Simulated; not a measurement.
## fcc Co (high-temperature phase)

Computed with PBE (plane waves, PAW).

Settings: plane-wave cutoff 500 eV, 36×36×36 k mesh, Fermi–Dirac smearing 0.1 eV, spin-polarised with parallel moments, scalar-relativistic PAW data made under PBE.

Cell (relaxed at this level):

Space group Fm-3m (No. 225); a = 3.522 Å, b = 3.522 Å, c = 3.522 Å, α = 90.00°, β = 90.00°, γ = 90.00°

```json
[
 {"atom": "Co", "site": "4a", "symmetry": "m-3m", "x": "0.0000", "y": "0.0000", "z": "0.0000"}
]
```
(The calculation used a cell of 1 atom; values per cell refer to that cell.)

```yaml
band_gap: zero (no gap)
```

Note: a magnet's gap depends somewhat on the PAW data; the magnetic order was assumed, not searched for or taken from measurement.

Static lattice: no zero-point or thermal effects.
